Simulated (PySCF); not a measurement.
Gas-phase reaction: 4 CH3SiH2 + 4 CH3 ⇌ 4 CH3SiH3 + C4H8 (1-butene)

Energies from PySCF (xtb for GFN2), thermal terms from the rigid-rotor harmonic-oscillator model, ideal gas at 1 bar. † marks an energy on the PBE0/def2-TZVP geometry and frequencies; other levels use their own. MP2 and CCSD(T) freeze the core. 6-31G* has spherical d functions here. Open shells (unrestricted): CH3SiH2 (multiplicity 2), CH3 (multiplicity 2); the rest are closed-shell singlets. GFN2 has no spin-polarisation term. CH3SiH2: computed as isolated molecules; such fragments, hydroxides, amides, oligomers or adducts are transient or little studied in the gas. MP2 isn't extrapolated to the basis-set limit. CCSD(T) isn't extrapolated to the basis-set limit.

```
level              ΔH°(298 K), kJ
-----------------  --------------
BLYP/def2-TZVP†             -1159
CCSD(T)/def2-SVP†             [?]
GFN2-xTB                    -1668
HF/6-31G*                     [?]
HF/def2-TZVP†                -854
MP2/def2-TZVPP†               [?]
PBE0/def2-SVP†              -1215
PBE0/def2-TZVP                [?]
LDA/def2-TZVP†              -1426
```

Q: Complete the blanks.

A: 
- CCSD(T)/def2-SVP†, ΔH°(298 K), kJ: -1223
- HF/6-31G*, ΔH°(298 K), kJ: -862
- MP2/def2-TZVPP†, ΔH°(298 K), kJ: -1269
- PBE0/def2-TZVP, ΔH°(298 K), kJ: -1187
